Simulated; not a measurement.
Ligand exchange: AlH(CH3)(OH) + C2H4O2 → AlH(OH)2 + C3H6O

Species: AlH(CH3)(OH), singlet; C2H4O2 `CC(=O)O`, singlet; AlH(OH)2, singlet; C3H6O `CC(C)=O`, singlet. The partners trade CH3 for OH: Al–CH3 and C–OH bonds give way to Al–OH and C–CH3.

Shapes, held fixed at every level: PBE0-D4/def2-TZVP. Flexible molecules stand in one conformer, not always the lowest. Programs: an electronic-structure code. The zero-point and thermal change to 298 K, harmonic and unscaled (PBE0-D4/def2-TZVP), is 0.0 kJ/mol.

```csv
level,kind,ΔH(298 K) (kJ/mol),less CCSD(T)/CBS estimate,core time (sum over the molecules)
SPW92/def2-TZVPP,LDA,-68.4,+26.8,8.1 s
B3LYP-D4/def2-TZVPP,global hybrid,-87.7,+7.5,24 s
BHLYP-D4/def2-TZVPP,global hybrid,-91.9,+3.3,18 s
r2SCAN0-D4/def2-TZVPP,global hybrid,-82.9,+12.3,32 s
B2PLYP/def2-TZVPP,double hybrid,-90.3,+4.9,30 s
MP2/def2-TZVPP,perturbation theory,-95.0,+0.2,–
CCSD(T)/def2-SVP,coupled cluster or CI,-75.5,+19.7,16 s
CCSD(T)/CBS estimate,coupled cluster or CI,-95.2,0.0,9.1 min
```

The highest level, CCSD(T)/CBS estimate, gives ΔH(298 K) = -95.2 kJ/mol; the levels span -95.2 to -68.4. The column of differences is taken from that level and isn't an error. No measured value is set beside it here. The CBS estimate extrapolates MP2 from def2-TZVPP and def2-QZVPP and adds CCSD(T) − MP2 in the triple-zeta set, cores frozen. Core time is wall time times threads, on shared x86 and Arm servers, and rough.

Time and hardware: 32 of the runs behind this (inputs of 6 to 10 atoms) needed 0.25 s to 2.3 min of wall time each (median 3 s), on 2 to 4 threads of Intel Xeon 6975P-C (where recorded). For example: CCSD(T)/def2-SVP single point (4 runs), 0.3 to 4.3 s each; PBE0-D4/def2-TZVP vibrational analysis (4 runs), 11 s to 2.3 min each. Each time covers all that its run computed. Some hosts were shared, and the program was a development build.
